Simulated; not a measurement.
Input:

Input:
```yaml
crystal:
  periodic: [false, false, false]
  atoms:
    - {symbol: C, position_ang: [1.52399082, 0.64641529, -0.00531841]}
    - {symbol: C, position_ang: [0.00641875, 0.75859448, 0.00504775]}
    - {symbol: S, position_ang: [-0.88739644, -0.80741437, 0.00020570]}
    - {symbol: H, position_ang: [-0.35075465, 1.31075033, 0.88086873]}
    - {symbol: H, position_ang: [-0.36177463, 1.32241875, -0.85869246]}
    - {symbol: H, position_ang: [1.98165574, 1.63922735, -0.00155821]}
    - {symbol: H, position_ang: [1.87896306, 0.10217541, 0.87023868]}
    - {symbol: H, position_ang: [1.86779611, 0.11399946, -0.89252405]}
basis:
  gaussian:
    orbitals: 6-31G*
magnetization: {spin_polarized: true, initial_magnetization: 1}
correlation: {method: ccsd_t, electrons: outside_noble_gas}
```

Problem. Predict the final energy.

Solution. -476.55254 Eh (CCSD(T)/6-31G*).

It need not be the lowest isomer of its formula.
